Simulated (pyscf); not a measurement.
# 1,1-elimination: F–CH(F)–O–SiH₃ (SMILES FC(F)O[SiH3]) → HO–SiH₃ (SMILES O[SiH3]) + F–C:–F (SMILES F[C]F) [singlet]

Gas phase, singlet surface, charge 0. Bonds broken: O2–C8, H6–C8. Bonds formed: O2–H6. PySCF, gas phase, ωB97X-D3(BJ)/def2-SVP geometries.

Transition state (Å):

```xyz
9

Si     0.9587    -0.6126    -0.3583
O     -0.4242     0.2763    -0.0420
H      2.0453     0.2741    -0.8805
H      0.6583    -1.6534    -1.3821
H      1.4423    -1.2760     0.8861
H     -0.5922     1.4484    -0.4416
F     -1.1707     2.1021     1.5836
C     -0.3626     2.1061     0.5792
F      0.8482     2.2983     1.0074
```

One imaginary mode, 1501i cm⁻¹; descent along it reached the two sides named.

| bond | change | reactant side (Å) | saddle | product side |
|---|---|---|---|---|
| O2–C8 | breaks | 1.349 | 1.933 | 2.7 |
| H6–C8 | breaks | 1.104 | 1.236 | 2.7 |
| O2–H6 | forms | 2.039 | 1.250 | 0.964 |

Electronic energies relative to the reactant's lowest minimum found (kcal/mol):

```json
[
 {"level": "ωB97X-D3(BJ)/def2-TZVP", "barrier": "85.4", "reaction energy": "+62.5", "reverse barrier": "22.9"},
 {"level": "PBE/def2-TZVP", "barrier": "72.6", "reaction energy": "+61.2", "reverse barrier": "11.5"},
 {"level": "r²SCAN/def2-TZVP", "barrier": "77.6", "reaction energy": "+64.8", "reverse barrier": "12.9"},
 {"level": "B3LYP-D3(BJ)/def2-TZVP", "barrier": "79.9", "reaction energy": "+61.3", "reverse barrier": "18.6"},
 {"level": "PBE0-D3(BJ)/def2-TZVP", "barrier": "82.3", "reaction energy": "+65.9", "reverse barrier": "16.4"},
 {"level": "M06-2X/def2-TZVP", "barrier": "87.4", "reaction energy": "+64.5", "reverse barrier": "22.9"},
 {"level": "ωB97M-D3(BJ)/def2-TZVP", "barrier": "82.6", "reaction energy": "+59.0", "reverse barrier": "23.6"},
 {"level": "HF/def2-TZVP", "barrier": "100.3", "reaction energy": "+56.5", "reverse barrier": "43.8"}
]
```

With ωB97M-D3(BJ)/def2-TZVP energies and thermal terms (ideal gas, 1 atm, RRHO with modes under 100 cm⁻¹ raised to 100, one conformer, R ln 2 for rigid chiral ones), in kcal/mol:

```csv
T (K),ΔH‡,ΔG‡,ΔH,ΔG
298,78.3,77.3,+55.2,+43.1
600,78.5,76.2,+55.3,+30.7
900,78.4,75.0,+54.7,+18.6
1200,78.2,73.9,+53.9,+6.6
```

The same reactants have a lower exit, to O=CH–F + F–SiH₃ (barrier +30.7 kcal/mol at ωB97M-D3(BJ), against +82.6 kcal/mol here). One saddle was located; it need not be the lowest between these sides.
